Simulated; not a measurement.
The input, for the program:

```yaml
crystal:
  periodic: [false, false, false]
  atoms:
    - {symbol: B, position_ang: [0.000000, 0.000000, 0.743191]}
    - {symbol: B, position_ang: [0.000000, 0.000000, -1.000399]}
    - {symbol: H, position_ang: [0.000000, 1.152655, 1.379389]}
    - {symbol: H, position_ang: [0.000000, -1.152655, 1.379389]}
basis:
  gaussian: {orbitals: def2-mTZVP}
magnetization: {spin_polarized: false, initial_magnetization: 2}
hamiltonian: {pseudopotentials: {relativity: scalar}}
correlation: {method: mp2, frozen_orbitals: {B: 20}}
scf: {omitted_lower_state_checks: [cluster_reference]}
```

```sh
$ dft run in.yaml --threads 1 --pin off --events-out ev --progress --plain --max-ram 2393MiB
```

Task: One thing in this input was set wrong on purpose, beside settings that are merely unusual. What is the gravest fault, and what does the program do?

Result: Wrong frozen-orbital counts. How the run ends: refused.
```
these checks for a lower state are left out or cut short: cluster_reference
Error: "frozen_orbitals" has no count for H
```

Time and hardware: the MP2/def2-mTZVP run behind this (4 atoms in its input) lasted 0.03 s of wall time on one thread of Arm Neoverse V2. The host was shared, and the program was a development build.
